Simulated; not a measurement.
Input (B3LYP-D3(BJ)/def2-TZVP):

Input:
```yaml
crystal:
  periodic: [false, false, false]
  atoms:
    - {symbol: B, position_ang: [-0.00000000, -0.00000000, -0.19866434]}
    - {symbol: H, position_ang: [0.00000000, 0.00000000, 0.99332168]}
basis:
  gaussian:
    orbitals: def2-TZVP
hamiltonian:
  xc: b3lyp
  dispersion: d3bj
magnetization: {spin_polarized: true, initial_magnetization: 2}
phonons: {temperatures: {t_min: 298.15, t_max: 298.15, t_step: 100}}
```

Output:

```
Functional definition: B3LYP
integrals: 0.00 GiB planned
213 factors; their error is unknown
mean field: 0.07 GiB planned
mean field evaluation 1: about -686.9269 eV, gradient 6.9e0 eV
mean field evaluation 2: about -687.2561 eV, gradient 2.4e0 eV
mean field evaluation 4: about -687.3086 eV, gradient 1.0e-1 eV
mean field evaluation 8: about -687.3064 eV, gradient 7.1e-3 eV
mean field -687.30644834 eV, -25.2580461033 hartree, gradient 2.1e-5 eV, S^2 2.001386; 0 other end points of the search recorded, 0 dependent functions left out
the calculation of the forces begins
reference -687.30662494 eV, -25.2580525936 hartree; 4, 2 occupied and 33, 35 virtual orbitals, 213 factors
these checks for a lower state are left out or cut short: stability, starts, cluster_reference, orbital_swaps, neighbouring_geometries, increment
integrals: 0.00 GiB planned
213 factors; their error is unknown
mean field: 0.07 GiB planned
mean field evaluation 16: about -687.3064 eV, gradient 2.4e-2 eV
mean field -687.30644833 eV, -25.2580461033 hartree, gradient 2.9e-7 eV, S^2 2.001386; 0 other end points of the search recorded, 0 dependent functions left out
the calculation of the forces begins
reference -687.30662494 eV, -25.2580525935 hartree; 4, 2 occupied and 33, 35 virtual orbitals, 213 factors
these checks for a lower state are left out or cut short: stability, starts, cluster_reference, orbital_swaps, neighbouring_geometries, increment
integrals: 0.00 GiB planned
213 factors; their error is unknown
mean field: 0.07 GiB planned
mean field -687.30644833 eV, -25.2580461033 hartree, gradient 2.9e-7 eV, S^2 2.001386; 0 other end points of the search recorded, 0 dependent functions left out
the calculation of the forces begins
reference -687.30662494 eV, -25.2580525935 hartree; 4, 2 occupied and 33, 35 virtual orbitals, 213 factors
these checks for a lower state are left out or cut short: stability, starts, cluster_reference, orbital_swaps, neighbouring_geometries, increment
integrals: 0.00 GiB planned
213 factors; their error is unknown
mean field: 0.07 GiB planned
mean field evaluation 32: about -687.3064 eV, gradient 2.6e-4 eV
mean field -687.30644833 eV, -25.2580461033 hartree, gradient 5.5e-7 eV, S^2 2.001386; 0 other end points of the search recorded, 0 dependent functions left out
the calculation of the forces begins
reference -687.30662494 eV, -25.2580525935 hartree; 4, 2 occupied and 33, 35 virtual orbitals, 213 factors
these checks for a lower state are left out or cut short: stability, starts, cluster_reference, orbital_swaps, neighbouring_geometries, increment
integrals: 0.00 GiB planned
213 factors; their error is unknown
mean field: 0.07 GiB planned
mean field -687.30644833 eV, -25.2580461033 hartree, gradient 5.5e-7 eV, S^2 2.001386; 0 other end points of the search recorded, 0 dependent functions left out
the calculation of the forces begins
reference -687.30662494 eV, -25.2580525935 hartree; 4, 2 occupied and 33, 35 virtual orbitals, 213 factors
these checks for a lower state are left out or cut short: stability, starts, cluster_reference, orbital_swaps, neighbouring_geometries, increment
integrals: 0.00 GiB planned
213 factors; their error is unknown
mean field: 0.07 GiB planned
mean field -687.30637719 eV, -25.2580434889 hartree, gradient 2.9e-6 eV, S^2 2.001379; 0 other end points of the search recorded, 0 dependent functions left out
the calculation of the forces begins
reference -687.30655378 eV, -25.2580499782 hartree; 4, 2 occupied and 33, 35 virtual orbitals, 213 factors
these checks for a lower state are left out or cut short: stability, starts, cluster_reference, orbital_swaps, neighbouring_geometries, increment
integrals: 0.00 GiB planned
213 factors; their error is unknown
mean field: 0.07 GiB planned
mean field -687.30637414 eV, -25.2580433766 hartree, gradient 2.3e-6 eV, S^2 2.001392; 0 other end points of the search recorded, 0 dependent functions left out
the calculation of the forces begins
reference -687.30655077 eV, -25.2580498677 hartree; 4, 2 occupied and 33, 35 virtual orbitals, 213 factors
these checks for a lower state are left out or cut short: stability, starts, cluster_reference, orbital_swaps, neighbouring_geometries, increment
integrals: 0.00 GiB planned
213 factors; their error is unknown
mean field: 0.07 GiB planned
mean field -687.30644833 eV, -25.2580461033 hartree, gradient 2.9e-7 eV, S^2 2.001386; 0 other end points of the search recorded, 0 dependent functions left out
the calculation of the forces begins
reference -687.30662494 eV, -25.2580525935 hartree; 4, 2 occupied and 33, 35 virtual orbitals, 213 factors
these checks for a lower state are left out or cut short: stability, starts, cluster_reference, orbital_swaps, neighbouring_geometries, increment
integrals: 0.00 GiB planned
213 factors; their error is unknown
mean field: 0.07 GiB planned
mean field evaluation 64: about -687.3088 eV, gradient 6.7e-2 eV
mean field -687.30644833 eV, -25.2580461033 hartree, gradient 2.9e-7 eV, S^2 2.001386; 0 other end points of the search recorded, 0 dependent functions left out
the calculation of the forces begins
reference -687.30662494 eV, -25.2580525935 hartree; 4, 2 occupied and 33, 35 virtual orbitals, 213 factors
these checks for a lower state are left out or cut short: stability, starts, cluster_reference, orbital_swaps, neighbouring_geometries, increment
integrals: 0.00 GiB planned
213 factors; their error is unknown
mean field: 0.07 GiB planned
mean field -687.30644833 eV, -25.2580461033 hartree, gradient 5.5e-7 eV, S^2 2.001386; 0 other end points of the search recorded, 0 dependent functions left out
the calculation of the forces begins
reference -687.30662494 eV, -25.2580525935 hartree; 4, 2 occupied and 33, 35 virtual orbitals, 213 factors
these checks for a lower state are left out or cut short: stability, starts, cluster_reference, orbital_swaps, neighbouring_geometries, increment
integrals: 0.00 GiB planned
213 factors; their error is unknown
mean field: 0.07 GiB planned
mean field -687.30644833 eV, -25.2580461033 hartree, gradient 5.5e-7 eV, S^2 2.001386; 0 other end points of the search recorded, 0 dependent functions left out
the calculation of the forces begins
reference -687.30662494 eV, -25.2580525935 hartree; 4, 2 occupied and 33, 35 virtual orbitals, 213 factors
these checks for a lower state are left out or cut short: stability, starts, cluster_reference, orbital_swaps, neighbouring_geometries, increment
integrals: 0.00 GiB planned
213 factors; their error is unknown
mean field: 0.07 GiB planned
mean field -687.30637414 eV, -25.2580433766 hartree, gradient 2.3e-6 eV, S^2 2.001392; 0 other end points of the search recorded, 0 dependent functions left out
the calculation of the forces begins
reference -687.30655077 eV, -25.2580498677 hartree; 4, 2 occupied and 33, 35 virtual orbitals, 213 factors
these checks for a lower state are left out or cut short: stability, starts, cluster_reference, orbital_swaps, neighbouring_geometries, increment
integrals: 0.00 GiB planned
213 factors; their error is unknown
mean field: 0.07 GiB planned
mean field evaluation 96: about -687.3064 eV, gradient 2.9e-6 eV
mean field -687.30637719 eV, -25.2580434889 hartree, gradient 2.9e-6 eV, S^2 2.001379; 0 other end points of the search recorded, 0 dependent functions left out
the calculation of the forces begins
reference -687.30655378 eV, -25.2580499782 hartree; 4, 2 occupied and 33, 35 virtual orbitals, 213 factors
Total energy: -687.32047706 eV, -25.2585616493 hartree
Atom 0 at    -0.000000    -0.000000    -0.198664 Å, force     0.000000     0.000000    -0.000169 eV/Å
Atom 1 at     0.000000     0.000000     0.993322 Å, force    -0.000000    -0.000000     0.000169 eV/Å
Dipole moment:    -0.000000    -0.000000     0.045821 e Å
Vibrations: 2618.91 cm⁻¹, zero-point energy 0.162351 eV
```

This is an excited triplet: at this geometry the singlet lies 1.31 eV lower at CCSD(T)/CBS(aug-cc-pVTZ,aug-cc-pVQZ).
